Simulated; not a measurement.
Input file:

```yaml
crystal:
  periodic: [false, false, false]
  atoms:
    - {symbol: N, position_ang: [0.006000, -0.000219, 0.009183]}
    - {symbol: H, position_ang: [0.595510, 0.575941, 0.588244]}
    - {symbol: H, position_ang: [-0.539790, -0.545297, 0.547100]}
    - {symbol: H, position_ang: [-0.638629, 0.569733, -0.609048]}
    - {symbol: H, position_ang: [0.499531, -0.597340, -0.653902]}
basis:
  gaussian: {orbitals: cc-pVTZ}
total_charge: 1
magnetization: {spin_polarized: false}
correlation: {method: ccsdt_q, electrons: outside_noble_gas}
```

```sh
$ dft run in.yaml --threads 1 --pin off --events-out ev --progress --plain --max-ram 2393MiB
```

The program prints:

```
1104 factors; integrals over basis functions are off by at most 1.5e-7 eV
mean field evaluation 1: about -1534.5677 eV, gradient 5.1e1 eV
mean field evaluation 2: about -1534.5673 eV, gradient 5.1e1 eV
mean field evaluation 4: about -1538.9543 eV, gradient 1.8e0 eV
mean field evaluation 8: about -1538.9687 eV, gradient 2.9e-4 eV
mean field evaluation 16: about -1538.9683 eV, gradient 2.9e-1 eV
mean field -1538.96865288 eV, -56.5560548429 hartree, gradient 3.3e-6 eV, S^2 0.000000; 0 other end points of the search recorded, 0 dependent functions left out
1 core orbitals not correlated: weight in the atoms' cores, before any rotation towards them, 1.000 or more for the frozen orbitals, at most 0.000 for the correlated occupied ones
reference -1538.96865288 eV, -56.5560548429 hartree; 4, 4 occupied and 81, 81 virtual orbitals, 1104 factors
second order -6.21504170 eV of doubles, -0.00000000 eV of singles
cycle   1  -6.48477230 eV  change   -2.7e-1 eV  update   4.5e-2
cycle   2  -6.74945499 eV  change   -2.6e-1 eV  update   1.7e-2
cycle   3  -6.82164094 eV  change   -7.2e-2 eV  update   5.6e-3
cycle   4  -6.81012832 eV  change    1.2e-2 eV  update   1.1e-3
cycle   5  -6.81146595 eV  change   -1.3e-3 eV  update   3.5e-4
cycle   6  -6.81193565 eV  change   -4.7e-4 eV  update   8.4e-5
cycle   7  -6.81189697 eV  change    3.9e-5 eV  update   1.9e-5
cycle   8  -6.81190383 eV  change   -6.9e-6 eV  update   5.3e-6
cycle   9  -6.81191108 eV  change   -7.2e-6 eV  update   1.2e-6
cycle  10  -6.81190871 eV  change    2.4e-6 eV  update   3.2e-7
cycle  11  -6.81190917 eV  change   -4.6e-7 eV  update   9.3e-8
perturbative correction -0.00551192 eV, -0.0002025593 hartree
Total energy: -1545.78607397 eV, -56.8065904468 hartree
```

Ran on 1 thread of AMD EPYC 9B14, shared host: 85 s wall, 1 GiB peak host memory.
